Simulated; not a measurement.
Program: an electronic-structure code.

Input:

```yaml
crystal:
  periodic: [false, false, false]
  atoms:
    - { symbol: Al, position_ang: [-0.020031, 0.124738, 0.137544] }
    - { symbol: F, position_ang: [0.021792, 0.605189, 1.722633] }
    - { symbol: F, position_ang: [1.427568, -0.0217, -0.64694] }
    - { symbol: H, position_ang: [-1.361652, 0.041169, -0.645423] }
    - { symbol: H, position_ang: [0.16088, -2.07534, 0.64239] }
    - { symbol: H, position_ang: [0.019842, -1.757555, 1.325997] }
basis:
  gaussian: { orbitals: def2-SVP }
hamiltonian:
  xc: cam_b3lyp
  dispersion: d4
neb:
  order_check: false
  images: 5
  f_tol: 0.03
  max_iterations: 8
  initial_path: linear
  final_atoms:
    - { symbol: H, position_ang: [0.18477669, -0.93387037, 2.14459627] }
    - { symbol: H, position_ang: [0.00750251, -2.03107894, 0.15584234] }
    - { symbol: H, position_ang: [-1.3368913, 0.26739755, -0.69914945] }
    - { symbol: F, position_ang: [1.4333994, 0.18979435, -0.61668626] }
    - { symbol: F, position_ang: [0.00158488, -0.09157572, 1.77283434] }
    - { symbol: Al, position_ang: [-0.04197318, -0.48416587, -0.22123624] }
```

Launched with:

```bash
$ dft run input.yaml --threads 1 --pin off --max-ram 2048MiB --backend cpu --events-out ev --progress --plain --runs-dir out
```

Q: What happens when this is run?

A: The program refused the input.

```
Error: 6 input errors — fix all and re-run
  1. invalid value for `neb.final_atoms`: atom 0 is H but atom 0 of crystal.atoms is Al — the final endpoint must list the same atoms in the same order
  2. invalid value for `neb.final_atoms`: atom 1 is H but atom 1 of crystal.atoms is F — the final endpoint must list the same atoms in the same order
  3. invalid value for `neb.final_atoms`: atom 2 is H but atom 2 of crystal.atoms is F — the final endpoint must list the same atoms in the same order
  4. invalid value for `neb.final_atoms`: atom 3 is F but atom 3 of crystal.atoms is H — the final endpoint must list the same atoms in the same order
  5. invalid value for `neb.final_atoms`: atom 4 is F but atom 4 of crystal.atoms is H — the final endpoint must list the same atoms in the same order
  6. invalid value for `neb.final_atoms`: atom 5 is Al but atom 5 of crystal.atoms is H — the final endpoint must list the same atoms in the same order
```

Cost: the CAM-B3LYP-D4/def2-SVP path search behind this (6 atoms in its input) lasted 0.03 s of wall time on one thread of Arm Neoverse V1. The host was shared with other jobs. The program was a development build.
